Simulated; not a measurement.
**fcc Mn (model structure)**

Computed with PBEsol (PAW).

Run with plane-wave cutoff 500 eV, 28×28×20 k mesh (along the axes of the cell as run), Fermi–Dirac smearing 0.1 eV, magnetic order afm, spin-polarised with opposed moments, scalar-relativistic PAW data made under PBE.

Cell (relaxed at this level):

```cif
data_Mn2
_chemical_formula_sum 'Mn2'
_space_group_name_H-M_alt 'I4/mmm'
_space_group_IT_number 139
_space_group_name_Hall '-I 4 2'
_cell_length_a 2.47360
_cell_length_b 2.47360
_cell_length_c 3.43993
_cell_angle_alpha 90.000
_cell_angle_beta 90.000
_cell_angle_gamma 90.000
loop_
_atom_site_label
_atom_site_type_symbol
_atom_site_symmetry_multiplicity
_atom_site_Wyckoff_symbol
_atom_site_fract_x
_atom_site_fract_y
_atom_site_fract_z
_atom_site_occupancy
Mn1 Mn 2 a 0.00000 0.00000 0.00000 1
```

For fcc Mn (model structure), the band gap is none.

Note: the magnetic order was assumed, not searched for or taken from measurement; the moments ended far under their starting size, a low-moment state that need not be the lowest.

Static lattice: no zero-point or thermal effects.

Cost on a shared machine: roughly 15 core-minutes.

A model structure was made by putting elements into a prototype or built by hand; it is no filed structure, need not be a known phase, and can be a saddle point held by its symmetry.

The program is a code for electronic structure.
